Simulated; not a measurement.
Species: C$_{4}$H$_{5}$, charge 0, multiplicity 2. SMILES: C=C1[CH]C1
Geometry from a B3LYP-D3(BJ)/def2-TZVP optimisation:
```
C
C 1 1.3445
C 1 1.3564 2 151.48
H 2 1.0747 1 149.92 3 0.00
H 3 1.0811 1 121.15 2 180.00
H 3 1.0824 5 118.05 1 -180.00
C 2 1.4870 4 146.10 1 -180.00
H 7 1.0898 2 119.47 4 -73.81
H 7 1.0898 8 113.46 2 -149.46
```
Charge 0, spin multiplicity 2.

Wanted: enthalpy of formation at 298 K, in kcal/mol. Terms: open shells spin-unrestricted; non-relativistic; spin-orbit terms left out; dispersion terms only where a functional's name holds one. Ab initio and DFT rows: single points at B3LYP-D3(BJ) geometries, with unscaled harmonic terms from B3LYP/6-31G* at its own minima, enthalpies of formation by atomisation with measured atoms. A UHF reference is markedly spin-contaminated in at least one set, which strains HF and MP2.

```csv
species,coefficient,"E at HF/3-21G, Eh","E at wB97X-V/def2-TZVPD, Eh","H(298 K) - E, kcal/mol"
C=C1[CH]C1,+1,-153.39114,-155.30560,47.83
C atom,-4,-37.48107,-37.84665,-
H atom,-5,-0.49620,-0.50049,-
```

The atoms take no thermal term, since their enthalpies of formation at 0 K are used: the result is the sum of coefficient times E, plus the molecule's thermal term, plus number times (enthalpy of formation minus H(298) - H(0)) over the atoms. Measured values of the atoms (G2/97 table in ASE), kcal/mol:

```csv
atom,number,enthalpy of formation of the gas at 0 K,H(298) - H(0) of the element's standard state
C,4,169.98,0.25
H,5,51.63,1.01
```

 1 Eh = 627.5095 kcal/mol.

**Question.** Work the quantity out at each level.

**Answer.** 
- HF/3-21G: the sum of coefficient times E is -0.98586 Eh, or -618.64 kcal/mol; the thermal terms add 47.83; the atoms' measured terms add 932.02. Result: 361.2 kcal/mol.
- wB97X-V/def2-TZVPD: the sum of coefficient times E is -1.41655 Eh, or -888.90 kcal/mol; the thermal terms add 47.83; the atoms' measured terms add 932.02. Result: 91.0 kcal/mol.
